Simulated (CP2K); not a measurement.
# PM6 run of B3H9 ((H2B-mu-H)3)

What is the vertical ionisation energy of B3H9 ((H2B-mu-H)3) at PM6? 

The results are computed with CP2K 2026.2.

4 further runs of the same task are left out: 1 that didn't finish, 3 set aside as unsound or not needed.

## Step 1: The structure to begin with

B3H9 has 12 atoms, charge 0, and is taken as a singlet. The shape is that of a GFN2-xTB optimisation.

Bond lengths: B1–H2 1.174 Å, B1–H3 1.175 Å, B1–H4 1.288 Å, H4–B5 1.287 Å, B5–H6 1.175 Å, B5–H7 1.175 Å, B5–H8 1.289 Å, H8–B9 1.289 Å, B9–H10 1.175 Å, B9–H11 1.175 Å, B1–H12 1.288 Å, B9–H12 1.289 Å. Some angles: B1–H4–B5 131.7°, B5–H8–B9 131.6°, B1–H12–B9 131.7°, H2–B1–H3 118.7°, H2–B1–H4 107.4°, H2–B1–H12 107.4°, H3–B1–H4 107.3°, H3–B1–H12 107.3°, H4–B1–H12 108.3°, H4–B5–H6 107.4°.

## Step 2: The energy at PM6

Input file gas.inp:

```
&global
 project gas
 run_type ENERGY
 print_level MEDIUM
&end global
&force_eval
 method Quickstep
 &dft
  ! Quickstep
  &qs
   method PM6
   eps_default 1.0E-10
   &se
    &coulomb
     cutoff [angstrom] 50
     rc_range [angstrom] 0
    &end coulomb
    &exchange
     cutoff [angstrom] 50
     rc_range [angstrom] 0
    &end exchange
   &end se
  &end qs
  &poisson
   periodic NONE
   poisson_solver ANALYTIC
  &end poisson
  &scf
   scf_guess ATOMIC
   eps_scf 1.0E-07
   max_scf 150
   added_mos 8
   &diagonalization
    algorithm STANDARD
   &end diagonalization
   &mixing
    method DIRECT_P_MIXING
    alpha 0.4
   &end mixing
  &end scf
  &print
   &moments
    periodic F
    reference COM
    max_moment 1
   &end moments
   &mo ON
    energies T
    occupation_numbers T
    ndigits 6
    &each
     qs_scf 0
    &end each
    add_last NUMERIC
   &end mo
   &hirshfeld OFF
   &end hirshfeld
  &end print
 &end dft
 ! atoms, cell and kinds
 &subsys
  &cell
   abc 13.4 13.8 13.9
   periodic NONE
  &end cell
  &coord
   B      0.061070     0.916400    -0.999120
   H      0.963740     1.664840    -1.064920
   H     -0.784320     0.979390    -1.812500
   H     -0.498010     1.087250     0.148940
   B     -0.614700     0.310680     1.169190
   H     -1.760820     0.103100     1.323300
   H     -0.006600     0.795590     2.049840
   H     -0.054160    -0.815520     0.888540
   B      0.553100    -1.227570    -0.170720
   H      1.673690    -1.424520     0.121490
   H     -0.077930    -2.113490    -0.614210
   H      0.544940    -0.276140    -1.039820
  &end coord
  &topology
   &center_coordinates
   &end center_coordinates
  &end topology
 &end subsys
&end force_eval
```

Run with:

```sh
$ OMP_NUM_THREADS=1 cp2k.psmp -i gas.inp -o gas.out
```

Standard output:

```text
CP2K| version string:                                       CP2K version 2026.2
[...]
 GLOBAL| Method name                                                        CP2K
[...]
 GLOBAL| Run type                                                         ENERGY
[...]
                             - Atoms:                                         12
[...]
                             - Spherical basis functions:                     21
[...]
 Number of electrons:                                                         18
[...]
     1 P_Mix/Diag. 0.40E+00    0.0     0.75697896        -5.4051778413 -5.41E+00
[...]
    15 DIIS/Diag.  0.25E-07    0.0     0.00000005       -10.5154104186 -2.09E-12
  *** SCF run converged in    15 steps ***
  Core-core repulsion energy [eV]:                            829.73064246990486
  Core Hamiltonian energy [eV]:                              -386.00824640901385
  Two-electron integral energy [eV]:                        -1459.72253073900993
  Electronic energy [eV]:                                   -1115.86951177851870
  Total energy [eV]:                                         -286.13886930861406
  Atomic reference energy [eV]:                               287.82040685782420
  Heat of formation [kcal/mol]:                                38.77718015700327
[...]
 SE_DIPOLE| Moment [Debye]          0.00510812       0.00532928       0.00417047
 SE_DIPOLE| Derivative [a.u.]       0.00000000       0.00000000       0.00000000
 ENERGY| Total FORCE_EVAL ( QS ) energy [hartree]            -10.515410418558037
[...]
```

Run time: 0.22 s. Hardware: 1 thread of Arm Neoverse V2, shared host.

## Step 3: The doublet cation

Input file calc.inp:

```
&GLOBAL
   PROJECT calc
   RUN_TYPE ENERGY
   PRINT_LEVEL MEDIUM
&END

&FORCE_EVAL
   METHOD QS
   &DFT
      CHARGE 1
      MULTIPLICITY 2
      LSD T
      &QS
         METHOD PM6
         EPS_DEFAULT 1.0E-10
         &SE
            &COULOMB
               CUTOFF [angstrom] 50
               RC_RANGE [angstrom] 0
            &END
            &EXCHANGE
               CUTOFF [angstrom] 50
               RC_RANGE [angstrom] 0
            &END
         &END
      &END
      &POISSON
         PERIODIC NONE
         POISSON_SOLVER ANALYTIC
      &END
      &SCF
         SCF_GUESS ATOMIC
         EPS_SCF 1.0E-07
         MAX_SCF 40
         &OT ON
            MINIMIZER CG
            PRECONDITIONER FULL_SINGLE_INVERSE
         &END
         &OUTER_SCF
            EPS_SCF 1.0E-07
            MAX_SCF 5
         &END
      &END
      &PRINT
         &MOMENTS
            PERIODIC F
            REFERENCE COM
            MAX_MOMENT 1
         &END
         &MO_CUBES
            NLUMO 3
            NHOMO -1
            WRITE_CUBE F
         &END
         &HIRSHFELD OFF
         &END
      &END
   &END
   # structure
   &SUBSYS
      &CELL
         ABC [angstrom] 13.4 13.8 13.9
         PERIODIC NONE
      &END
      &COORD
         B      0.061070     0.916400    -0.999120
         H      0.963740     1.664840    -1.064920
         H     -0.784320     0.979390    -1.812500
         H     -0.498010     1.087250     0.148940
         B     -0.614700     0.310680     1.169190
         H     -1.760820     0.103100     1.323300
         H     -0.006600     0.795590     2.049840
         H     -0.054160    -0.815520     0.888540
         B      0.553100    -1.227570    -0.170720
         H      1.673690    -1.424520     0.121490
         H     -0.077930    -2.113490    -0.614210
         H      0.544940    -0.276140    -1.039820
      &END
      &TOPOLOGY
         &CENTER_COORDINATES
         &END
      &END
   &END
&END
```

Run with:

```sh
$ OMP_NUM_THREADS=1 cp2k.psmp -i calc.inp -o calc.out
```

Standard output:

```text
CP2K| version string:                                       CP2K version 2026.2
[...]
 GLOBAL| Method name                                                        CP2K
[...]
 GLOBAL| Run type                                                         ENERGY
[...]
                             - Atoms:                                         12
[...]
                             - Spherical basis functions:                     21
[...]
 Number of electrons:                                                          9
[...]
     1 OT CG       0.80E-01    0.0     0.12192424        -6.1747544058 -6.17E+00
[...]
    21 OT CG       0.88E+00    0.0     0.00000007       -10.0868927086 -2.25E-12
  *** SCF run converged in    21 steps ***
  Core-core repulsion energy [eV]:                            829.73064246990486
  Core Hamiltonian energy [eV]:                              -364.82778275749848
  Two-electron integral energy [eV]:                        -1478.76233825089184
  Electronic energy [eV]:                                   -1104.20895188294435
  Total energy [eV]:                                         -274.47830941303960
  Atomic reference energy [eV]:                               287.82040685782420
  Heat of formation [kcal/mol]:                               307.67610068043246
[...]
 SE_DIPOLE| Moment [Debye]         -0.20272542      -3.21592223       3.51383017
 SE_DIPOLE| Derivative [a.u.]       0.00000000       0.00000000       0.00000000
 *** WARNING in qs_scf_post_se.F:140 :: Printing of MO cube files not ***
 *** implemented for Semi-Empirical method.                           ***
 ENERGY| Total FORCE_EVAL ( QS ) energy [hartree]            -10.086892708578912
[...]
```

It took 1.1 s on 1 thread of Arm Neoverse V2, shared host.

## Step 4: What came out

At PM6:

```
                                          quantity           value
                        singlet B3H9: total energy    -10.51541 Eh
                       singlet B3H9: dipole moment          0.01 D
                         singlet B3H9: HOMO energy       -11.93 eV
                         singlet B3H9: LUMO energy        -0.85 eV
                       singlet B3H9: HOMO–LUMO gap        11.08 eV
                   singlet B3H9: heat of formation   38.8 kcal/mol
                      doublet cation: total energy    -10.08689 Eh
                 doublet cation: heat of formation  307.7 kcal/mol
vertical ionisation energy (to the doublet cation)       11.661 eV
```

What this shows: Removing an electron at fixed nuclei costs 11.66 eV (1125 kJ/mol).
